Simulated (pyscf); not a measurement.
Single points on ωB97X-D3(BJ)/def2-SVP structures (PySCF, gas phase).

For the elementary gas-phase step HO–ZnH + hydrogen (H₂) -> ZnH₂ + water (H₂O) (singlet surface; O–Zn, H–H broken, H–Zn, H–O formed), what barrier and reaction energy does ωB97M-D3(BJ)/def2-TZVP give, measured from the separated reactants?

ΔE‡ = 23.5 kcal/mol, ΔE = +6.3 kcal/mol. Zero-point energy shifts the barrier by +1.9 kcal/mol. It is a four-centre exchange, with an imaginary mode of 1244i cm⁻¹. On the product side the descent ends in an adduct with a O–Zn contact, 9.0 kcal/mol under the separated species and 24.9 kcal/mol under the saddle at ωB97X-D3(BJ)/def2-TZVP. What is counted as broken (O–Zn) persists as a longer contact in the product adduct; parting that adduct is a step of its own. At the saddle there is also a short H–Zn contact that neither side keeps. This is the saddle that the search found; another between the same sides may lie lower. Elements up to Kr have no core potential and no relativistic terms here.
